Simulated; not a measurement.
**Molecular dynamics of C$_{2}$H$_{7}$NOS**

The input (input.yaml):

```yaml
crystal:
  periodic: [false, false, false]
  atoms:
    - { symbol: "N", position_ang: [-1.162951, -1.692289, 0.963772] }
    - { symbol: C, position_ang: [-1.000155, -0.440115, 0.126805] }
    - { symbol: S, position_ang: [0.308163, -0.484764, -1.194143] }
    - { symbol: C, position_ang: [0.971453, 1.207483, -0.813827] }
    - { symbol: O, position_ang: [1.130217, 1.485595, 0.619559] }
    - { symbol: H, position_ang: [-1.37638, -2.466303, 0.254014] }
    - { symbol: H, position_ang: [-0.164085, -1.950318, 1.255296] }
    - { symbol: H, position_ang: [-1.999022, -0.205546, -0.303972] }
    - { symbol: H, position_ang: [-0.686285, 0.389061, 0.807576] }
    - { symbol: H, position_ang: [1.925996, 1.30932, -1.391527] }
    - { symbol: H, position_ang: [0.269022, 1.999441, -1.170477] }
    - { symbol: H, position_ang: [1.860928, 0.793236, 0.880724] }
basis:
  gaussian: { orbitals: STO-3G }
hamiltonian:
  xc: pbe
  dispersion: d4
md:
  timestep: 0.25
  n_steps: 187
  ensemble: nve
  temperature: 300.0
  initial_velocities: maxwell_boltzmann
  seed: 569021
scf:
  lower_state_search: "off"
```

Launched with:

```bash
$ dft run input.yaml --threads 1 --pin off --max-ram 2048MiB --backend cpu --events-out ev --progress --plain --runs-dir out
```

It starts from a relaxed structure.

Output, in part (one step line in 4, the closing report, with atoms numbered from 0):

```
md step     0: t =     0.00 fs  T =   300.0 K  F+E_penalty+E_count = -16354.00410109 eV  E_kin = 0.387780 eV  conserved = -16353.61632109 eV  (14 SCF iters)
md step     4: t =     1.00 fs  T =   265.8 K  F+E_penalty+E_count = -16353.95959629 eV  E_kin = 0.343512 eV  conserved = -16353.61608390 eV  (13 SCF iters)
md step     8: t =     2.00 fs  T =   202.4 K  F+E_penalty+E_count = -16353.87732357 eV  E_kin = 0.261597 eV  conserved = -16353.61572671 eV  (12 SCF iters)
md step    12: t =     3.00 fs  T =   171.9 K  F+E_penalty+E_count = -16353.83784525 eV  E_kin = 0.222136 eV  conserved = -16353.61570969 eV  (13 SCF iters)
md step    16: t =     4.00 fs  T =   178.5 K  F+E_penalty+E_count = -16353.84670253 eV  E_kin = 0.230715 eV  conserved = -16353.61598787 eV  (13 SCF iters)
md step    20: t =     5.00 fs  T =   174.9 K  F+E_penalty+E_count = -16353.84217530 eV  E_kin = 0.226030 eV  conserved = -16353.61614499 eV  (13 SCF iters)
md step    24: t =     6.00 fs  T =   134.5 K  F+E_penalty+E_count = -16353.78974635 eV  E_kin = 0.173801 eV  conserved = -16353.61594515 eV  (13 SCF iters)
md step    28: t =     7.00 fs  T =    93.4 K  F+E_penalty+E_count = -16353.73642385 eV  E_kin = 0.120792 eV  conserved = -16353.61563218 eV  (12 SCF iters)
md step    32: t =     8.00 fs  T =   105.2 K  F+E_penalty+E_count = -16353.75172191 eV  E_kin = 0.136035 eV  conserved = -16353.61568682 eV  (13 SCF iters)
md step    36: t =     9.00 fs  T =   159.9 K  F+E_penalty+E_count = -16353.82274749 eV  E_kin = 0.206687 eV  conserved = -16353.61606090 eV  (13 SCF iters)
md step    40: t =    10.00 fs  T =   193.2 K  F+E_penalty+E_count = -16353.86594775 eV  E_kin = 0.249727 eV  conserved = -16353.61622035 eV  (13 SCF iters)
md step    44: t =    11.00 fs  T =   176.3 K  F+E_penalty+E_count = -16353.84384689 eV  E_kin = 0.227860 eV  conserved = -16353.61598734 eV  (13 SCF iters)
md step    48: t =    12.00 fs  T =   147.5 K  F+E_penalty+E_count = -16353.80634955 eV  E_kin = 0.190603 eV  conserved = -16353.61574694 eV  (13 SCF iters)
md step    52: t =    13.00 fs  T =   147.8 K  F+E_penalty+E_count = -16353.80693611 eV  E_kin = 0.191109 eV  conserved = -16353.61582666 eV  (12 SCF iters)
md step    56: t =    14.00 fs  T =   164.9 K  F+E_penalty+E_count = -16353.82916666 eV  E_kin = 0.213113 eV  conserved = -16353.61605394 eV  (12 SCF iters)
md step    60: t =    15.00 fs  T =   159.4 K  F+E_penalty+E_count = -16353.82214665 eV  E_kin = 0.206045 eV  conserved = -16353.61610210 eV  (13 SCF iters)
md step    64: t =    16.00 fs  T =   123.3 K  F+E_penalty+E_count = -16353.77525472 eV  E_kin = 0.159341 eV  conserved = -16353.61591380 eV  (13 SCF iters)
md step    68: t =    17.00 fs  T =    89.9 K  F+E_penalty+E_count = -16353.73199064 eV  E_kin = 0.116255 eV  conserved = -16353.61573518 eV  (13 SCF iters)
md step    72: t =    18.00 fs  T =    91.0 K  F+E_penalty+E_count = -16353.73347397 eV  E_kin = 0.117679 eV  conserved = -16353.61579518 eV  (13 SCF iters)
md step    76: t =    19.00 fs  T =   116.1 K  F+E_penalty+E_count = -16353.76608643 eV  E_kin = 0.150076 eV  conserved = -16353.61601086 eV  (13 SCF iters)
md step    80: t =    20.00 fs  T =   128.2 K  F+E_penalty+E_count = -16353.78173173 eV  E_kin = 0.165662 eV  conserved = -16353.61606957 eV  (13 SCF iters)
md step    84: t =    21.00 fs  T =   116.6 K  F+E_penalty+E_count = -16353.76661935 eV  E_kin = 0.150717 eV  conserved = -16353.61590270 eV  (13 SCF iters)
md step    88: t =    22.00 fs  T =   108.2 K  F+E_penalty+E_count = -16353.75566479 eV  E_kin = 0.139862 eV  conserved = -16353.61580302 eV  (13 SCF iters)
md step    92: t =    23.00 fs  T =   119.9 K  F+E_penalty+E_count = -16353.77086997 eV  E_kin = 0.154970 eV  conserved = -16353.61589961 eV  (13 SCF iters)
md step    96: t =    24.00 fs  T =   136.0 K  F+E_penalty+E_count = -16353.79174951 eV  E_kin = 0.175743 eV  conserved = -16353.61600668 eV  (12 SCF iters)
md step   100: t =    25.00 fs  T =   137.8 K  F+E_penalty+E_count = -16353.79404190 eV  E_kin = 0.178059 eV  conserved = -16353.61598335 eV  (12 SCF iters)
md step   104: t =    26.00 fs  T =   128.7 K  F+E_penalty+E_count = -16353.78229107 eV  E_kin = 0.166384 eV  conserved = -16353.61590668 eV  (12 SCF iters)
md step   108: t =    27.00 fs  T =   122.7 K  F+E_penalty+E_count = -16353.77453913 eV  E_kin = 0.158659 eV  conserved = -16353.61588007 eV  (13 SCF iters)
md step   112: t =    28.00 fs  T =   126.1 K  F+E_penalty+E_count = -16353.77889415 eV  E_kin = 0.163003 eV  conserved = -16353.61589065 eV  (13 SCF iters)
md step   116: t =    29.00 fs  T =   136.8 K  F+E_penalty+E_count = -16353.79272571 eV  E_kin = 0.176789 eV  conserved = -16353.61593638 eV  (12 SCF iters)
md step   120: t =    30.00 fs  T =   147.0 K  F+E_penalty+E_count = -16353.80590927 eV  E_kin = 0.189952 eV  conserved = -16353.61595740 eV  (13 SCF iters)
md step   124: t =    31.00 fs  T =   152.9 K  F+E_penalty+E_count = -16353.81359180 eV  E_kin = 0.197660 eV  conserved = -16353.61593223 eV  (12 SCF iters)
md step   128: t =    32.00 fs  T =   157.4 K  F+E_penalty+E_count = -16353.81942124 eV  E_kin = 0.203477 eV  conserved = -16353.61594414 eV  (13 SCF iters)
md step   132: t =    33.00 fs  T =   158.6 K  F+E_penalty+E_count = -16353.82091501 eV  E_kin = 0.204957 eV  conserved = -16353.61595786 eV  (13 SCF iters)
md step   136: t =    34.00 fs  T =   154.7 K  F+E_penalty+E_count = -16353.81582388 eV  E_kin = 0.199908 eV  conserved = -16353.61591620 eV  (13 SCF iters)
md step   140: t =    35.00 fs  T =   152.8 K  F+E_penalty+E_count = -16353.81336050 eV  E_kin = 0.197473 eV  conserved = -16353.61588792 eV  (12 SCF iters)
md step   144: t =    36.00 fs  T =   157.2 K  F+E_penalty+E_count = -16353.81910963 eV  E_kin = 0.203158 eV  conserved = -16353.61595135 eV  (12 SCF iters)
md step   148: t =    37.00 fs  T =   158.1 K  F+E_penalty+E_count = -16353.82029123 eV  E_kin = 0.204304 eV  conserved = -16353.61598702 eV  (13 SCF iters)
md step   152: t =    38.00 fs  T =   150.8 K  F+E_penalty+E_count = -16353.81082205 eV  E_kin = 0.194928 eV  conserved = -16353.61589380 eV  (13 SCF iters)
md step   156: t =    39.00 fs  T =   150.9 K  F+E_penalty+E_count = -16353.81086736 eV  E_kin = 0.195041 eV  conserved = -16353.61582606 eV  (12 SCF iters)
md step   160: t =    40.00 fs  T =   170.0 K  F+E_penalty+E_count = -16353.83560347 eV  E_kin = 0.219717 eV  conserved = -16353.61588662 eV  (13 SCF iters)
md step   164: t =    41.00 fs  T =   197.3 K  F+E_penalty+E_count = -16353.87100996 eV  E_kin = 0.255005 eV  conserved = -16353.61600453 eV  (13 SCF iters)
md step   168: t =    42.00 fs  T =   211.0 K  F+E_penalty+E_count = -16353.88877068 eV  E_kin = 0.272715 eV  conserved = -16353.61605616 eV  (13 SCF iters)
md step   172: t =    43.00 fs  T =   201.7 K  F+E_penalty+E_count = -16353.87669792 eV  E_kin = 0.260735 eV  conserved = -16353.61596274 eV  (13 SCF iters)
md step   176: t =    44.00 fs  T =   185.6 K  F+E_penalty+E_count = -16353.85571519 eV  E_kin = 0.239879 eV  conserved = -16353.61583661 eV  (13 SCF iters)
md step   180: t =    45.00 fs  T =   183.5 K  F+E_penalty+E_count = -16353.85305424 eV  E_kin = 0.237174 eV  conserved = -16353.61588025 eV  (13 SCF iters)
md step   184: t =    46.00 fs  T =   187.6 K  F+E_penalty+E_count = -16353.85853838 eV  E_kin = 0.242491 eV  conserved = -16353.61604717 eV  (12 SCF iters)
md step   187: t =    46.75 fs  T =   177.6 K  F+E_penalty+E_count = -16353.84566393 eV  E_kin = 0.229586 eV  conserved = -16353.61607781 eV  (13 SCF iters)
Total energy: -16353.84568817 eV, -600.9927440056 hartree
Atom 0 at    -1.170482    -1.667890     0.969848 Å, force    -0.016636    -0.092893     0.041959 eV/Å
Atom 1 at    -1.026044    -0.453625     0.065501 Å, force    -0.725354     0.021258     0.272855 eV/Å
Atom 2 at     0.323775    -0.500491    -1.198971 Å, force    -0.094356     0.624596     0.172536 eV/Å
Atom 3 at     0.893070     1.230630    -0.789670 Å, force     1.323153    -0.908645     0.044446 eV/Å
Atom 4 at     1.202025     1.479019     0.640597 Å, force    -0.698978     0.522455    -0.398821 eV/Å
Atom 5 at    -1.257124    -2.534628     0.335657 Å, force     0.143006     0.324258     0.051743 eV/Å
Atom 6 at    -0.188104    -1.795681     1.408842 Å, force    -0.457562    -0.009354    -0.393310 eV/Å
Atom 7 at    -2.032585    -0.163737    -0.382532 Å, force     0.703336    -0.675345     0.255192 eV/Å
Atom 8 at    -0.753665     0.371287     0.758751 Å, force     0.147925     0.200777     0.039445 eV/Å
Atom 9 at     1.750328     1.385184    -1.516666 Å, force    -0.089386     0.148186     0.567687 eV/Å
Atom 10 at     0.137826     1.999440    -1.017339 Å, force    -0.524784     0.254269    -0.132130 eV/Å
Atom 11 at     1.884341     0.757748     0.922783 Å, force     0.289637    -0.409564    -0.521602 eV/Å
Dipole moment:     0.332439    -0.108394    -0.151308 e Å
```

All steps were run. The conserved energy stayed within 0.06 meV per atom of its start (net change 0.02 meV per atom), so the integration is sound. A run of 0.047 ps of so small a system gives no equilibrium averages. Limits of this set-up: minimal basis.

The same pairs are bonded in the first frame and the last. Pairs count as bonded within 1.25 times the sum of covalent radii (0.12 Å more for H–H).

Last frame:

```xyz
12
Properties=species:S:1:pos:R:3
N -1.171 -1.668 0.970
C -1.026 -0.454 0.066
S 0.324 -0.500 -1.199
C 0.893 1.231 -0.790
O 1.202 1.479 0.641
H -1.257 -2.535 0.336
H -0.188 -1.796 1.409
H -2.033 -0.164 -0.383
H -0.754 0.371 0.759
H 1.750 1.385 -1.517
H 0.138 1.999 -1.017
H 1.884 0.758 0.923
```

The run took 6.3 min on 1 thread of Intel(R) Xeon(R) Platinum 8175M CPU @ 2.50GHz (Skylake/Cascade Lake), on a shared host, peak memory 0.21 GiB.
